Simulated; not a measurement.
Input for the program: R-CCSD(T)/aug-cc-pV(D+d)Z on HCl (SMILES Cl) with ghost functions, monomers drawn apart or pushed together. Files ending in .json are basis or fitting sets from the Basis Set Exchange.

Input:
```yaml
crystal:
  periodic: [false, false, false]
  atoms:
    - {symbol: Cl, position_ang: [0.55359150, 0.18615865, -0.62661449]}
    - {symbol: H, position_ang: [0.47257478, 0.34888677, 0.66053861]}
basis:
  gaussian:
    orbitals: aug-cc-pV_D+d_Z.json
    ghost_atoms:
      - {symbol: S, position_ang: [0.20649106, 0.47764036, 3.99006747]}
      - {symbol: H, position_ang: [-0.92467719, -0.24665812, 3.96723499]}
      - {symbol: H, position_ang: [0.97650871, -0.61378011, 4.13341308]}
magnetization: {spin_polarized: false}
correlation: {method: ccsd_t, electrons: outside_noble_gas}
scf: {lower_state_search: off}
```

The log:

```
WARN dft: RAYON_NUM_THREADS=2 ignored (pool sized by the plan → 2); use --threads N
Functional definition: HF
these checks for a lower state are left out or cut short: stability, starts, cluster_reference, orbital_swaps, neighbouring_geometries, increment
integrals: 0.08 GiB planned
740 factors; integrals over basis functions are off by at most 1.0e-3 eV
mean field: 0.14 GiB planned
mean field evaluation 1: about -12519.3962 eV, gradient 1.0e1 eV
mean field evaluation 2: about -12519.3963 eV, gradient 1.0e1 eV
mean field evaluation 4: about -12519.7976 eV, gradient 1.1e0 eV
mean field evaluation 8: about -12519.8046 eV, gradient 1.6e-5 eV
mean field -12519.80461760 eV, -460.0943334683 hartree, gradient 6.8e-7 eV, S^2 0.000000; 0 other end points of the search recorded, 0 dependent functions left out
5 core orbitals not correlated
reference -12519.80461760 eV, -460.0943334683 hartree; 4, 4 occupied and 82, 82 virtual orbitals, 740 factors
second order -4.43331029 eV of doubles, -0.00000000 eV of singles
coupled cluster: 0.26 GiB planned
cycle   1  -4.81139588 eV  change   -3.8e-1 eV  update   3.8e-2
cycle   2  -4.91708697 eV  change   -1.1e-1 eV  update   1.2e-2
cycle   3  -4.92560814 eV  change   -8.5e-3 eV  update   2.9e-3
cycle   4  -4.92540402 eV  change    2.0e-4 eV  update   6.4e-4
cycle   5  -4.92518508 eV  change    2.2e-4 eV  update   1.3e-4
cycle   6  -4.92516849 eV  change    1.7e-5 eV  update   3.6e-5
cycle   7  -4.92517182 eV  change   -3.3e-6 eV  update   1.2e-5
cycle   8  -4.92517282 eV  change   -1.0e-6 eV  update   3.8e-6
perturbative correction -0.12180263 eV, -0.0044761642 hartree
Total energy: -12524.85159305 eV, -460.2798063952 hartree
Checks for a lower state left out: stability, starts, cluster_reference, orbital_swaps, neighbouring_geometries, increment
```

The run converged.

Cost: around 4 core-seconds (rough).
